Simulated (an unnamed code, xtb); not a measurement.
**Isomers of CFS2− in order of energy**

4 gas-phase structures of CFS2−, found in a search over its isomers (lower ones may exist). Each was relaxed with GFN2-xTB:

A. `F[C-]1SS1`, a singlet
B. `FC(=S)[S-]`, a singlet
C. a singlet given by its coordinates
D. a singlet given by its coordinates

C (Å):

```yaml
atoms:
  - { symbol: C, position_ang: [-0.7292, -1.0087, -2.8276] }
  - { symbol: F, position_ang: [-2.3694, -3.4355, -1.0652] }
  - { symbol: S, position_ang: [-1.5143, -1.6548, -1.6477] }
  - { symbol: S, position_ang: [0.0142, -0.8193, -4.2222] }
```

Close contacts (Å): C1–S3 1.56, C1–S4 1.59, F2–S3 2.06.

D (Å):

```xyz
4

C     0.1126   -1.0645    0.3803
F    -0.6897   -1.8695    1.1876
S     1.0737    1.5974   -0.3704
S    -0.1106    0.5398    0.8243
```

Close contacts (Å): C1–F2 1.39, C1–S4 1.68, S3–S4 1.99.

Q: Estimate their order in r2SCAN-D4/def2-SVPD energy at these geometries, lowest first.

A: Calculated order at r2SCAN-D4/def2-SVPD: B (0.0), C (18.8), D (60.8), A (67.5) kcal/mol.

Energies above the lowest of each column, in kcal/mol:

| structure | GFN2-xTB | HF/STO-3G | r2SCAN-D4/def2-SVPD |
| --- | --- | --- | --- |
| B | 0.0 | 0.0 | 0.0 |
| C | 25.3 | 125.1 | 18.8 |
| D | 48.1 | 64.4 | 60.8 |
| A | 39.6 | 41.9 | 67.5 |

Every level run on B puts it lowest or level with the lowest. Frequencies (PBE0-D3(BJ)/def2-SVPD) were run for B alone.

Over these structures GFN2-xTB departs from r2SCAN-D4/def2-SVPD by 11.8 kcal/mol on average once a common shift is removed. The r2SCAN-D4/def2-SVPD energy: about 2.1 s on a shared host (unnamed code).

Hardware used for the timed runs behind this: one thread of AMD EPYC 7R43 (Zen 3). The machines were shared with other jobs. The unnamed code was a development build.
